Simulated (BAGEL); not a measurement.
**CASPT2(8,7)/def2-TZVPPD (density fitting with cc-pvqz-jkfit) run of NH3 (ammonia)**

Aim: the vertical singlet–triplet gap of NH3 (ammonia) at CASPT2(8,7)/def2-TZVPPD (density fitting with cc-pvqz-jkfit), from 2 runs. 

The results are computed with BAGEL 1.2.2.

4 further runs of the same task are left out: 4 set aside as unsound or not needed.

### 1 The molecule

The species is NH3 (4 atoms), meant as a singlet with charge 0. As SMILES, `N`. The shape is that of a PBE0-D4/def2-TZVP optimisation.

Bond lengths: N1–H2 1.013 Å, N1–H3 1.013 Å, N1–H4 1.013 Å. Angles: H2–N1–H3 107.1°, H2–N1–H4 107.1°, H3–N1–H4 107.1°.

### 2 The energy at CASPT2(8,7)/def2-TZVPPD (density fitting with cc-pvqz-jkfit)

Input file caspt2.json:

```json
{ "bagel" : [

{
  "title" : "molecule",
  "basis" : "def2-tzvppd.json",
  "df_basis" : "cc-pvqz-jkfit",
  "angstrom" : true,
  "geometry" : [
    { "atom" : "N", "xyz" : [      -0.069910,       0.249470,       0.110930 ] },
    { "atom" : "H", "xyz" : [       0.490470,      -0.301820,       0.749180 ] },
    { "atom" : "H", "xyz" : [      -0.887480,      -0.301940,      -0.118910 ] },
    { "atom" : "H", "xyz" : [       0.466920,       0.354280,      -0.741200 ] }
  ]
},

{
  "title" : "hf"
},

{
  "title" : "casscf",
  "nstate" : 1,
  "nact" : 7,
  "nclosed" : 1,
  "maxiter" : 200,
  "natocc" : true
},

{
  "title" : "print",
  "file" : "orbitals.molden",
  "orbitals" : true
},

{
  "title" : "smith",
  "method" : "caspt2",
  "ms" : true,
  "xms" : true,
  "sssr" : true,
  "shift" : 0.0,
  "ncore" : 1
}

]}
```

The basis set def2-TZVPPD is read from a file made from the Basis Set Exchange's data (not shown).

Started as:

```bash
BAGEL_NUM_THREADS=1 BAGEL caspt2.json > caspt2.out
```

What it wrote:

```text
* using 1 threads per process

  ===============================================================
  ===============================================================

  *** Geometry ***

  { "atom" : "N", "xyz" : [     -0.132111,      0.471430,      0.209627 ] },
  { "atom" : "H", "xyz" : [      0.926854,     -0.570357,      1.415745 ] },
  { "atom" : "H", "xyz" : [     -1.677094,     -0.570584,     -0.224707 ] },
  { "atom" : "H", "xyz" : [      0.882351,      0.669492,     -1.400665 ] },

  Number of auxiliary basis functions:      259

  Since a DF basis is specified, we compute 2- and 3-index integrals:
    o Being stored without compression. Storage requirement is 0.016 GB

  Number of basis functions:       88
  Number of electrons      :       10

    * METHOD: MOLECULE                             0.07

  *** RHF ***

  === Nuclear Repulsion ===
    11.9495390114

      * DIIS with orbital gradients will be used.

  === RHF iteration (def2-tzvppd.json) ===
      0        -56.00085417          0.04143773           0.01
      1        -56.14712577          0.02488515           0.01
      2        -56.22113170          0.00192310           0.01
      3        -56.22191729          0.00031309           0.01
      4        -56.22194341          0.00006238           0.01
      5        -56.22194479          0.00001624           0.01
      6        -56.22194490          0.00000496           0.01
      7        -56.22194491          0.00000102           0.01
      8        -56.22194491          0.00000045           0.01
      9        -56.22194491          0.00000012           0.01
     10        -56.22194491          0.00000003           0.01
     11        -56.22194491          0.00000001           0.01
    * SCF iteration converged.

    * Permanent dipole moment:
           (   -0.155967,     0.556583,     0.247488) a.u.

    * METHOD: HF                                   0.15

  ---------------------------
      CASSCF calculation
  ---------------------------

    * nstate   :      1
    * nclosed  :      1
    * nact     :      7
    * nvirt    :     80
  === CASSCF iteration (def2-tzvppd.json) ===

    * Using the second-order algorithm

      0  0       -56.22319938     4.51e-04      0.02

      1  0       -56.25489050     4.05e-03      0.10

      2  0       -56.29207414     1.42e-03      0.11

      3  0       -56.29669387     3.94e-04      0.12

      4  0       -56.29681811     2.12e-04      0.14

      5  0       -56.29683378     1.28e-04      0.15

      6  0       -56.29683879     7.50e-05      0.14

      7  0       -56.29684076     4.45e-05      0.14

      8  0       -56.29684159     2.68e-05      0.14

      9  0       -56.29684193     1.65e-05      0.15

     10  0       -56.29684208     1.03e-05      0.15

     11  0       -56.29684215     6.55e-06      0.15

     12  0       -56.29684217     4.20e-06      0.15

     13  0       -56.29684218     2.71e-06      0.15

     14  0       -56.29684219     1.75e-06      0.15

     15  0       -56.29684219     1.14e-06      0.15

     16  0       -56.29684219     7.44e-07      0.15

     17  0       -56.29684219     4.86e-07      0.15

     18  0       -56.29684219     3.18e-07      0.14

     19  0       -56.29684219     2.08e-07      0.15

     20  0       -56.29684219     1.36e-07      0.14

     21  0       -56.29684219     8.90e-08      0.14

     22  0       -56.29684219     5.83e-08      0.14

     23  0       -56.29684219     3.82e-08      0.13

     24  0       -56.29684219     2.50e-08      0.13

     25  0       -56.29684219     1.64e-08      0.12

     26  0       -56.29684219     1.07e-08      0.12

     27  0       -56.29684219     7.03e-09      0.11

    * Second-order optimization converged. *

     guess   0:   closed 1111...              open .......

  === FCI iteration ===

      0  0       -56.22106231     1.24e-02      0.00
      1  0       -56.29204286     3.57e-03      0.00
      2  0       -56.29653385     9.21e-04      0.00
      3  0       -56.29682008     2.32e-04      0.00
      4  0       -56.29684100     5.60e-05      0.00
      5  0       -56.29684215     1.04e-05      0.00
      6  0       -56.29684219     2.13e-06      0.00
      7  0       -56.29684219     5.42e-07      0.00
      8  0       -56.29684219     1.05e-07      0.00
      9  0       -56.29684219     2.10e-08      0.00
     10  0       -56.29684219     4.56e-09      0.00
     11  0       -56.29684219     1.12e-09      0.00
     12  0       -56.29684219     2.31e-10      0.00
     13  0 *     -56.29684219     4.58e-11      0.00

     * ci vector, state   0, <S^2> = 0.0000
       2222...     0.9842295639
       222..2.    -0.0636433801
       22.2..2    -0.0636419881
       2.222..    -0.0621944605

    * METHOD: CASSCF                               3.75

    * METHOD: PRINT                                0.02

  === SMITH program ===

    * freezing 1 orbital

    * Approximate memory requirement for SMITH calulation per MPI process:
      o Storage requirement for T-amplitude, lambda, and residual is 0.01 GB
      o Storage requirement for MO integrals is 0.00 GB
    * Calculating and saving rdm4f

    * Zeroth order energy : state  0       -5.9365916869

    * CASPT2 iteration is performed using redundant basis

      ---- iteration ----

        0    -0.15661265     0.00891894      0.08
        1    -0.15824013     0.00112726      0.08
        2    -0.15829594     0.00016822      0.08
        3    -0.15829664     0.00002334      0.08
        4    -0.15829667     0.00000371      0.08
        5    -0.15829667     0.00000060      0.08

      -------------------

    * CASPT2 energy : state  0      -56.4551388596
        reference weight              0.9626103646

    * METHOD: SMITH                                0.85

  ===============================================================
```

Run time: 5.1 s. Hardware: 1 thread of Arm Neoverse V1, shared host.

### 3 The triplet

Input file caspt2.json:

```json
{ "bagel" : [

{
  "title" : "molecule",
  "basis" : "def2-tzvppd.json",
  "df_basis" : "cc-pvqz-jkfit",
  "angstrom" : "true",
  "geometry" : [
    { "atom" : "N", "xyz" : [      -0.069910,       0.249470,       0.110930 ] },
    { "atom" : "H", "xyz" : [       0.490470,      -0.301820,       0.749180 ] },
    { "atom" : "H", "xyz" : [      -0.887480,      -0.301940,      -0.118910 ] },
    { "atom" : "H", "xyz" : [       0.466920,       0.354280,      -0.741200 ] }
  ]
},

{ "title" : "hf" },

{ "title" : "casscf", "nstate" : 1, "nact" : 7, "nclosed" : 1, "nspin" : 2, "maxiter" : 200, "natocc" : "true" },

{ "title" : "print", "file" : "orbitals.molden", "orbitals" : "true" },

{ "title" : "smith", "method" : "caspt2", "ms" : "true", "xms" : "true", "sssr" : "true", "shift" : 0.0, "ncore" : 1 }

]}
```

The basis set def2-TZVPPD is read from a file made from the Basis Set Exchange's data (not shown).

Started as:

```bash
BAGEL_NUM_THREADS=1 BAGEL caspt2.json > caspt2.out
```

What it wrote:

```text
* using 1 threads per process

  ===============================================================
  ===============================================================

  *** Geometry ***

  { "atom" : "N", "xyz" : [     -0.132111,      0.471430,      0.209627 ] },
  { "atom" : "H", "xyz" : [      0.926854,     -0.570357,      1.415745 ] },
  { "atom" : "H", "xyz" : [     -1.677094,     -0.570584,     -0.224707 ] },
  { "atom" : "H", "xyz" : [      0.882351,      0.669492,     -1.400665 ] },

  Number of auxiliary basis functions:      259

  Since a DF basis is specified, we compute 2- and 3-index integrals:
    o Being stored without compression. Storage requirement is 0.016 GB

  Number of basis functions:       88
  Number of electrons      :       10

    * METHOD: MOLECULE                             0.07

  *** RHF ***

  === Nuclear Repulsion ===
    11.9495390114

      * DIIS with orbital gradients will be used.

  === RHF iteration (def2-tzvppd.json) ===
      0        -56.00085417          0.04143773           0.01
      1        -56.14712577          0.02488515           0.01
      2        -56.22113170          0.00192310           0.01
      3        -56.22191729          0.00031309           0.01
      4        -56.22194341          0.00006238           0.01
      5        -56.22194479          0.00001624           0.01
      6        -56.22194490          0.00000496           0.01
      7        -56.22194491          0.00000102           0.01
      8        -56.22194491          0.00000045           0.01
      9        -56.22194491          0.00000012           0.01
     10        -56.22194491          0.00000003           0.01
     11        -56.22194491          0.00000001           0.01
    * SCF iteration converged.

    * Permanent dipole moment:
           (   -0.155967,     0.556583,     0.247488) a.u.

    * METHOD: HF                                   0.15

  ---------------------------
      CASSCF calculation
  ---------------------------

    * nstate   :      1
    * nclosed  :      1
    * nact     :      7
    * nvirt    :     80
  === CASSCF iteration (def2-tzvppd.json) ===

    * Using the second-order algorithm

      0  0       -55.94360513     3.44e-02      0.02

      1  0       -56.01837609     2.42e-03      0.12

      2  0       -56.04318852     3.15e-03      0.12

      3  0       -56.05949201     5.36e-04      0.12

      4  0       -56.06020289     9.92e-05      0.13

      5  0       -56.06022622     3.13e-05      0.13

      6  0       -56.06022820     9.84e-06      0.13

      7  0       -56.06022839     3.29e-06      0.13

      8  0       -56.06022840     1.17e-06      0.14

      9  0       -56.06022841     4.30e-07      0.15

     10  0       -56.06022841     1.60e-07      0.14

     11  0       -56.06022841     6.69e-08      0.15

     12  0       -56.06022841     4.50e-08      0.14

     13  0       -56.06022841     4.76e-08      0.14

     14  0       -56.06022841     5.55e-08      0.14

     15  0       -56.06022841     6.53e-08      0.14

     16  0       -56.06022841     7.69e-08      0.14

     17  0       -56.06022841     9.05e-08      0.14

     18  0       -56.06022841     1.07e-07      0.14

     19  0       -56.06022841     1.26e-07      0.15

     20  0       -56.06022841     1.48e-07      0.15

     21  0       -56.06022841     1.74e-07      0.15

     22  0       -56.06022841     2.05e-07      0.15

     23  0       -56.06022841     2.41e-07      0.16

     24  0       -56.06022841     2.84e-07      0.16

     25  0       -56.06022841     3.35e-07      0.16

     26  0       -56.06022841     3.94e-07      0.16

     27  0       -56.06022841     4.64e-07      0.16

     28  0       -56.06022841     5.46e-07      0.16

     29  0       -56.06022841     6.43e-07      0.16

     30  0       -56.06022841     7.58e-07      0.17

     31  0       -56.06022841     8.92e-07      0.16

     32  0       -56.06022842     1.05e-06      0.16

     33  0       -56.06022842     1.24e-06      0.16

     34  0       -56.06022843     1.46e-06      0.16

     35  0       -56.06022844     1.71e-06      0.16

     36  0       -56.06022845     2.02e-06      0.16

     37  0       -56.06022847     2.38e-06      0.16

     38  0       -56.06022849     2.80e-06      0.16

     39  0       -56.06022852     3.29e-06      0.16

     40  0       -56.06022857     3.87e-06      0.16

     41  0       -56.06022863     4.56e-06      0.16

     42  0       -56.06022872     5.36e-06      0.16

     43  0       -56.06022884     6.31e-06      0.16

     44  0       -56.06022900     7.43e-06      0.16

     45  0       -56.06022923     8.74e-06      0.16

     46  0       -56.06022955     1.03e-05      0.16

     47  0       -56.06022999     1.21e-05      0.14

     48  0       -56.06023059     1.42e-05      0.13

     49  0       -56.06023144     1.67e-05      0.15

     50  0       -56.06023260     1.97e-05      0.15

     51  0       -56.06023422     2.32e-05      0.14

     52  0       -56.06023647     2.74e-05      0.15

     53  0       -56.06023960     3.23e-05      0.15

     54  0       -56.06024399     3.82e-05      0.16

     55  0       -56.06025017     4.53e-05      0.16

     56  0       -56.06025893     5.38e-05      0.16

     57  0       -56.06027148     6.44e-05      0.17

     58  0       -56.06028968     7.73e-05      0.18

     59  0       -56.06031641     9.34e-05      0.16

     60  0       -56.06035615     1.13e-04      0.16

     61  0       -56.06041571     1.38e-04      0.16

     62  0       -56.06050466     1.66e-04      0.16

     63  0       -56.06063453     1.97e-04      0.15

     64  0       -56.06081423     2.27e-04      0.15

     65  0       -56.06104034     2.46e-04      0.16

     66  0       -56.06128763     2.48e-04      0.16

     67  0       -56.06151465     2.29e-04      0.16

     68  0       -56.06168779     1.95e-04      0.16

     69  0       -56.06179941     1.54e-04      0.16

     70  0       -56.06186237     1.15e-04      0.16

     71  0       -56.06189462     8.28e-05      0.16

     72  0       -56.06191009     5.79e-05      0.17

     73  0       -56.06191719     3.98e-05      0.18

     74  0       -56.06192036     2.70e-05      0.17

     75  0       -56.06192175     1.82e-05      0.17

     76  0       -56.06192236     1.22e-05      0.18

     77  0       -56.06192262     8.19e-06      0.18

     78  0       -56.06192273     5.47e-06      0.18

     79  0       -56.06192277     3.65e-06      0.17

     80  0       -56.06192279     2.43e-06      0.17

     81  0       -56.06192280     1.62e-06      0.17

     82  0       -56.06192281     1.08e-06      0.17

     83  0       -56.06192281     7.18e-07      0.17

     84  0       -56.06192281     4.78e-07      0.18

     85  0       -56.06192281     3.19e-07      0.18

     86  0       -56.06192281     2.12e-07      0.18

     87  0       -56.06192281     1.41e-07      0.18

     88  0       -56.06192281     9.42e-08      0.16

     89  0       -56.06192281     6.27e-08      0.15

     90  0       -56.06192281     4.18e-08      0.14

     91  0       -56.06192281     2.78e-08      0.14

     92  0       -56.06192281     1.86e-08      0.14

     93  0       -56.06192281     1.24e-08      0.13

     94  0       -56.06192281     8.24e-09      0.13

    * Second-order optimization converged. *

     guess   0:   closed 111....              open ...11..

  === FCI iteration ===

      0  0       -56.01728222     1.18e-02      0.00
      1  0       -56.06023200     2.43e-03      0.00
      2  0       -56.06179513     6.44e-04      0.00
      3  0       -56.06191458     1.52e-04      0.00
      4  0       -56.06192223     3.44e-05      0.00
      5  0       -56.06192270     1.09e-05      0.00
      6  0       -56.06192279     6.31e-06      0.00
      7  0       -56.06192281     2.01e-06      0.00
      8  0       -56.06192281     4.99e-07      0.00
      9  0       -56.06192281     1.20e-07      0.00
     10  0       -56.06192281     3.45e-08      0.00
     11  0       -56.06192281     9.33e-09      0.00
     12  0       -56.06192281     2.24e-09      0.00
     13  0       -56.06192281     5.29e-10      0.00
     14  0       -56.06192281     1.46e-10      0.00
     15  0 *     -56.06192281     3.83e-11      0.00

     * ci vector, state   0, <S^2> = 2.0000
       222aa..     0.9897103591
       22.aa2.    -0.0701039078
       2.2aa.2    -0.0552715480

    * METHOD: CASSCF                              14.64

    * METHOD: PRINT                                0.02

  === SMITH program ===

    * freezing 1 orbital

    * Approximate memory requirement for SMITH calulation per MPI process:
      o Storage requirement for T-amplitude, lambda, and residual is 0.01 GB
      o Storage requirement for MO integrals is 0.00 GB
    * Calculating and saving rdm4f

    * Zeroth order energy : state  0       -6.0666268046

    * CASPT2 iteration is performed using redundant basis

      ---- iteration ----

        0    -0.16180881     0.00772969      0.08
        1    -0.16350753     0.00103729      0.08
        2    -0.16358890     0.00020650      0.08
        3    -0.16359094     0.00003496      0.08
        4    -0.16359108     0.00000993      0.08
        5    -0.16359109     0.00000178      0.08
        6    -0.16359109     0.00000052      0.08

      -------------------

    * CASPT2 energy : state  0      -56.2255138973
        reference weight              0.9553341962

    * METHOD: SMITH                                0.93

  ===============================================================
```

Run time: 16 s. Hardware: 1 thread of Arm Neoverse V1, shared host.

### 4 What came out

Level: CASPT2(8,7)/def2-TZVPPD (density fitting with cc-pvqz-jkfit), 1 core orbital frozen.

| quantity | value |
| --- | --- |
| singlet: total energy | -56.45514 Eh |
| triplet: total energy | -56.22551 Eh |
| vertical energy of the triplet above the singlet | 6.248 eV |

At this shape the triplet lies 6.25 eV (144 kcal/mol) above the singlet.
